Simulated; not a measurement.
Chalcopyrite AgGaSe2, treated with PBE-D4 (PAW).

Settings: plane-wave cutoff 520 eV, 8×8×8 k mesh, Fermi–Dirac smearing 0.01 eV, no spin polarisation, scalar-relativistic PAW data made under PBE.

Shape and atoms are relaxed at each volume.

Pressure at four volumes; x = ln(V/24.543 Å³). One pressure is withheld.

```
V (Å³/atom)        x  P (GPa)
-----------  -------  -------
23.561       -0.0408     2.61
24.543        0.0000     0.00
25.033        0.0198    -1.10
25.524        0.0392        ?
```

Problem. Pass a parabola P(x) through the three rows shown, estimate the bulk modulus and its pressure derivative near zero pressure, and predict the withheld pressure.

Solution. Slopes between the rows: (0.00 − (2.61))/(0.0000 − (-0.0408)) = -63.97 and (-1.10 − (0.00))/(0.0198 − (0.0000)) = -55.56 GPa. Their difference over the span 0.0606 is c = 8.41/0.0606 = 138.8 GPa, so P(x) = 2.61 + (-63.97)(x − (-0.0408)) + 138.8 (x − (-0.0408))(x − (0.0000)). At the middle row B = −dP/dx = −[-63.97 + 138.8 × 0.0408] = 58.3 GPa, and B′ = dB/dP = 2c/B = 4.8. At x = 0.0392 the parabola gives -2.07 GPa; the run gives -2.08 GPa. The Birch–Murnaghan fit to the energies at all volumes has B0 = 58.1 GPa and B′ = 4.7.

Note: the bulk modulus comes from volumes at which shape and atoms were relaxed.
